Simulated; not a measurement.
Results of r²SCAN (plane waves, PAW) for tetradymite Sb2Te3.

Rigid layers of the crystal as relaxed at this level are moved apart or together:

```
run  layer repeat (Å)  energy against free layers (meV/Å²)  gap on the mesh (eV)
---  ----------------  -----------------------------------  --------------------
1              9.8533                                 0.73                 0.000
2              10.003                                -2.23                 0.000
3              10.153                                -4.17                 0.164
4              10.353                                -5.59                 0.303
5              10.653                                -6.11                 0.497
6              11.153                                -4.90                 0.678
7              12.153                                -1.74                 0.781
8              14.153                                -0.07                 0.856
```

The lowest energy of these points lies at a layer repeat of 10.65 Å.

Spin–orbit coupling is not included.

Note: the cell comes from a level without a dispersion term, which matters for the spacing of layers, chains or molecules.
